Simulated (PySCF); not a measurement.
Molecule: SMILES N#CC1CC1, C₄H₅N.

Cartesian coordinates in Å; atom numbers follow the order of the lines, from 1:
```xyz
10

N     2.8098   -0.3133   -0.1403
C     1.7029   -0.2018    0.1837
C     0.3261   -0.0624    0.5750
C    -0.7595   -0.6616   -0.2897
C    -0.5953    0.8176   -0.2376
H     0.1732   -0.0840    1.6583
H    -0.4432   -1.1859   -1.1942
H    -1.6029   -1.1185    0.2330
H    -0.1647    1.3217   -1.1057
H    -1.3218    1.4115    0.3218
```

Geometry PBE0-D3(BJ)/def2-SVP throughout; GIAO in PySCF 2.14.0 with density-fitted response routines, gas phase, one conformer, non-relativistic; equivalent atoms averaged; basis pcSseg-2.

Problem. How do the shifts δ (against NH3, TMS at the same level) depend on the functional? (ppm; last column core-seconds on shared hosts with different chips, so compare them loosely)

Solution. 
```tsv
functional	kind	N1	C2	C4/C5	C3	H7/H9	H6	H8/H10	core-s
HF	Hartree–Fock	291.2	134.5	6.0	-7.2	0.96	0.94	0.83	20
LDA	LDA	300.9	131.5	10.3	-0.8	0.95	1.26	0.83	39
PBE	GGA	286.9	126.4	10.3	-0.7	0.93	1.18	0.82	24
BLYP	GGA	285.3	125.2	10.3	-1.4	0.92	1.16	0.83	51
BP86	GGA	284.4	125.7	10.4	-0.5	0.94	1.18	0.81	49
OPBE	GGA	277.7	123.2	10.5	0.6	0.96	1.22	0.82	52
KT2	GGA	268.3	118.3	8.7	-2.1	0.89	1.21	0.80	52
KT3	GGA	265.2	117.2	9.2	-1.4	0.92	1.20	0.82	49
B97-D	GGA	274.4	122.5	10.2	-0.8	0.94	1.17	0.83	49
B3LYP	global hybrid	288.8	128.5	9.5	-2.2	0.94	1.12	0.83	38
PBE0	global hybrid	290.2	130.1	9.3	-1.8	0.95	1.13	0.82	38
mPW1PW91	global hybrid	290.1	129.9	9.5	-1.6	0.96	1.13	0.82	38
WP04	global hybrid	279.3	124.8	11.1	0.8	1.06	1.18	0.88	36
B97-2	global hybrid	282.0	127.1	9.5	-1.5	0.95	1.12	0.82	35
BHandHLYP	global hybrid	291.8	132.0	8.2	-4.0	0.96	1.06	0.84	35
CAM-B3LYP	range-separated hybrid	291.7	132.0	9.0	-2.8	0.97	1.10	0.86	46
wB97X-D	range-separated hybrid	289.1	131.3	9.7	-1.5	0.98	1.09	0.84	46
LC-wPBE	range-separated hybrid	291.9	135.9	9.5	-1.4	1.02	1.08	0.88	59
```

Problem. Which nucleus moves most, in ppm?

Solution. N1 (nitrile nitrogen): from 265.2 ppm with KT3 to 300.9 ppm with LDA. The smallest spread is 0.09 ppm, at H8/H10. Proton shifts span only some 12 ppm, so a few tenths of a ppm matter as much there as several ppm in carbon.

Hardware for the timed runs behind this: one thread of AMD EPYC 9R45 or Arm Neoverse N1 (where recorded). Some machines were shared with other jobs.
